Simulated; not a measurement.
What a trial cell of V₃Bi relaxes into

All numbers below come from an electronic-structure code, DFT PBE, scalar-relativistic, plane waves, PAW. Cutoff 420 eV, Γ-centred k mesh, Gaussian smearing, no spin polarisation in the final step.

This is the end of a relaxation of cell and atoms.

```
CELL_PARAMETERS angstrom
4.00513 0.00000 0.00000
0.00000 4.00513 0.00000
0.00000 0.00000 4.00513
ATOMIC_POSITIONS crystal
V 0.00000 0.50000 0.50000
V 0.50000 0.00000 0.50000
V 0.50000 0.50000 0.00000
Bi 0.00000 0.00000 0.00000
```

The zero of energy is the elements' standard structures at the same level; no fitted shifts are applied.

(1) What space group does it have?

(2) How far does it lie from the elements in energy?

(3) Is it a metal?

Results:

(1) Pm-3m (No. 221). Conventional cell: a = 4.005 Å. Around V lie 4 Bi at 2.83 Å and 8 V at 2.83 Å; Bi is coordinated by 12 V at 2.83 Å.

(2) 0.28 eV/atom.

(3) Yes, bands cross the Fermi level on the 12×12×12 mesh.

The final run used a 12×12×12 mesh on its 4-atom cell and 0.10 eV smearing. The k mesh leaves about 4 meV/atom of noise in metals. Spin–orbit coupling is left out. The cell came from a trial start, so V₃Bi may not exist in this structure.

Cost: 5 runs of about 9.8 core-minutes in all, on Arm Neoverse V1 (shared hosts).